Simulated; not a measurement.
How the equilibrium volume per atom of Ge in the β-Sn structure (I4_1/amd), relaxed at zero pressure, moves with the method

No measured value is used here.

```
level (code)         value (Å³/atom)
-------------------  ---------------
LDA                   17.92
PBE                   19.29
PBEsol                18.36
PBE-D3(BJ)            18.51
PBE-D4                18.51
rVV10                 20.37
r²SCAN                18.67
HSE06                 18.57
```

HSE06: hybrids on metals are sensitive to the k mesh and can open a false gap. K meshes differ between the levels. The program's density-functional and Hartree–Fock values are scalar-relativistic unless marked +SOC, with PAW data made under PBE.

β-Sn-type Ge is a metallic high-pressure phase; at zero pressure the stable form is diamond-type Ge. The cell was built from the prototype and relaxed with its symmetry held, so it can be a saddle point at zero pressure.

The program is a quantum-chemistry and plane-wave code.
